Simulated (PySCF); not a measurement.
An unknown is described by computed data only.

Formula: C4H9O; charge -1.

| Item | Value |
| --- | --- |
| Couplings | largest of the computed one-bond spin–spin couplings (means over like bonds): 13C–1H +126.4 (×9), 13C–13C +35.4 (×3), 17O–13C +32.9 Hz [B3LYP/pcJ-1, spin–dipole term left out] |
| NMR, other nuclei | isotropic shieldings of nuclei other than C and H, by class: 212 (1 O) ppm [GIAO PBE0/pcSseg-1] |
| XPS | C1s 285.0 (×3), C1s 285.9, O1s 528.5 eV [ΔSCF SCAN, pcX-2 on the ionised atom, pcseg-1 elsewhere, spin-free X2C] |
| Rotational structure | rotational constants A, B, C: 4.843, 4.842, 4.539 GHz [PBE0-D3(BJ)/def2-SVP] |
| 1H NMR | chemical shifts (computed TMS as zero) by class: 0.81 (9 H) ppm [GIAO PBE0/pcSseg-1] |
| 13C NMR | chemical shifts (computed TMS as zero) by class: 71.7 (1 C), 39.8 (3 C) ppm [GIAO PBE0/pcSseg-1] |

Electronic properties: PySCF, gas phase, density fitting. Levels stand in brackets. Geometry: PBE0-D3(BJ)/def2-SVP; no solvent, vibrations or thermal averaging. The geometry's basis has no diffuse functions, a weakness for an anion. The HOMO energy is positive, so at this level the finite basis confines the outermost electrons. No diffuse functions stand in pcJ-1 and pcSseg-1, which bears on an anion's orbital energies. NMR values are class means; diastereotopic atoms form classes of their own.

Question: Give a SMILES that accounts for the data.

Answer: Numbering: `[CH3:1][C:2]([CH3:3])([CH3:4])[O-:5]`. 4 carbons fall into 2 classes; from least to most shielded: sp3 carbon bound to oxygen [C2] (71.7 ppm), methyl carbon [C1/C3/C4] (39.8 ppm, 3 C). All hydrogens form one class (0.81 ppm): methyl hydrogen. The other shieldings belong to: 212 ppm, alkoxide oxygen [O5]. The couplings run between: +126.4 Hz, methyl carbon [C1] and its hydrogen (with 8 like pairs); +35.4 Hz, methyl carbon [C1] and sp3 carbon bound to oxygen [C2] (with 2 like pairs); +32.9 Hz, alkoxide oxygen [O5] and sp3 carbon bound to oxygen [C2]. The core levels belong to: C1s 285.0 eV, methyl carbon [C1/C3/C4]; C1s 285.9 eV, sp3 carbon bound to oxygen [C2]; O1s 528.5 eV, alkoxide oxygen [O5]. The optimised geometry has point group C3v and is an oblate symmetric top (the spread among constants that symmetry makes equal is optimisation noise). Structure: `CC(C)(C)[O-]`. The assignments are read from this structure; whether some other isomer fits the data as well wasn't checked.

Timing: 4 timed runs behind this (inputs of 14 atoms) took 6.4 to 25 s of wall time each, on one thread of AMD EPYC 9R45. Of these: PBE0/pcSseg-1 NMR shielding, 6.4 s; B3LYP/pcJ-1 indirect spin-spin coupling, 13 s; PBE0-D3(BJ)/def2-SVP geometry optimisation, 25 s. The times give a sense of scale, and aren't a controlled comparison. The hosts were shared with other jobs.
